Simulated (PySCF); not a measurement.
# BPH4 (SMILES BP) at r2SCAN/STO-3G

What is the vertical singlet–triplet gap of BPH4 at r2SCAN/STO-3G? Input form: a Python script.

The results are computed with PySCF 2.14.0.

4 further runs of the same task are left out: 4 set aside as unsound or not needed.

**1. The system as given**

BPH4: 6 atoms, total charge 0, spin state singlet. SMILES: `BP`. Geometry: relaxed at GFN2-xTB.

Bond lengths: B1–P2 1.841 Å, B1–H3 1.169 Å, B1–H4 1.169 Å, P2–H5 1.378 Å, P2–H6 1.378 Å. Angles: B1–P2–H5 103.7°, B1–P2–H6 103.7°, P2–B1–H3 119.5°, P2–B1–H4 119.5°, H5–P2–H6 96.8°, H3–B1–H4 120.3°.

**2. A single-point energy at r2SCAN/STO-3G**

run.py reads:

```python
from pyscf import gto, dft

molecule = gto.Mole()
molecule.atom = [
    ('B', (0.002660, -0.867960, 0.118880)),
    ('P', (0.378740, 0.928770, 0.259630)),
    ('H', (-0.777460, -1.351190, 0.842930)),
    ('H', (0.659230, -1.540870, -0.575930)),
    ('H', (0.599110, 1.319050, -1.043720)),
    ('H', (-0.862270, 1.512200, 0.398210)),
]
molecule.spin = 0
molecule.verbose = 3
molecule.max_memory = 1860
molecule.basis = 'sto-3g'
molecule.charge = 0
molecule.build()

ks = dft.RKS(molecule)
ks.xc = 'r2scan'
ks.grids.level = 5
ks.conv_tol = 1e-10
ks.kernel()
if not ks.converged:
    ks = ks.newton().run(ks.mo_coeff, ks.mo_occ)

e_tot = ks.e_tot
print('Final energy', e_tot)
```

Launch:

```bash
$ OMP_NUM_THREADS=1 python run.py
```

Log:

```text
converged SCF energy = -364.358985847632
Final energy -364.35898584763186
```

It took 5.7 s on 1 thread of Arm Neoverse N1, shared host; peak memory 0.2 GiB.

**3. The triplet at the same level**

run.py reads:

```python
from pyscf import gto, dft

molecule = gto.M(
    atom='''
B      0.002660    -0.867960     0.118880
P      0.378740     0.928770     0.259630
H     -0.777460    -1.351190     0.842930
H      0.659230    -1.540870    -0.575930
H      0.599110     1.319050    -1.043720
H     -0.862270     1.512200     0.398210
''',
    basis='sto-3g',
    spin=2,
    max_memory=1860,
    charge=0,
    verbose=3,
)

myscf = dft.UKS(molecule)
myscf.xc = 'r2scan'
myscf.grids.level = 5
myscf.conv_tol = 1e-10
myscf.kernel()
if not myscf.converged:
    myscf = myscf.newton().run(myscf.mo_coeff, myscf.mo_occ)

energy = myscf.e_tot
print('E = %.10f Eh' % energy)
```

Launch:

```bash
$ OMP_NUM_THREADS=1 python run.py
```

Log:

```text
WARN: HOMO -0.0584067638881732 >= LUMO -0.240578344764061

WARN: HOMO 0.0946820804325113 >= LUMO -0.115963658250036

WARN: HOMO 0.0229863347340163 >= LUMO -0.121305150690106

WARN: HOMO 0.0169385926412906 >= LUMO -0.142362163679097

WARN: HOMO 0.0270854887766064 >= LUMO -0.142776372851652

WARN: HOMO 0.0233399374442548 >= LUMO -0.143758542384119

WARN: HOMO 0.022854910018973 >= LUMO -0.143496951677562

WARN: HOMO 0.0228805156459861 >= LUMO -0.143468311190165

WARN: HOMO 0.0228608583672056 >= LUMO -0.143460203944059

WARN: HOMO 0.0228695490551161 >= LUMO -0.143460990039923

WARN: HOMO 0.0228697085978513 >= LUMO -0.143461040555226

WARN: HOMO 0.0228698465119075 >= LUMO -0.143460991850051

converged SCF energy = -364.19306881301  <S^2> = 2.0055913  2S+1 = 3.0037252
E = -364.1930688130 Eh
```

Wall time 11 s (1 thread of Arm Neoverse N1, shared host); peak memory 0.21 GiB.

**4. Outcome**

Level: r2SCAN/STO-3G.

| quantity | value |
| --- | --- |
| singlet: total energy | -364.35899 Eh |
| singlet: dipole moment | 1.16 D |
| singlet: HOMO energy | -3.96 eV |
| singlet: LUMO energy | 1.03 eV |
| singlet: HOMO–LUMO gap | 4.99 eV |
| triplet: total energy | -364.19307 Eh |
| triplet: dipole moment | 4.58 D |
| triplet: HOMO energy (highest over α and β) | 0.62 eV |
| triplet: ⟨S²⟩ | 2.006 |
| vertical energy of the triplet above the singlet | 4.515 eV |

What this shows: At this shape the triplet lies 4.51 eV (104 kcal/mol) above the singlet. In a minimal basis such a difference can be off by several eV, whatever the method. Mulliken charges (singlet) run from -0.06 on H5 to +0.25 on P2. Mulliken charges (triplet) run from -0.26 on B1 to +0.49 on P2; they depend strongly on the basis.
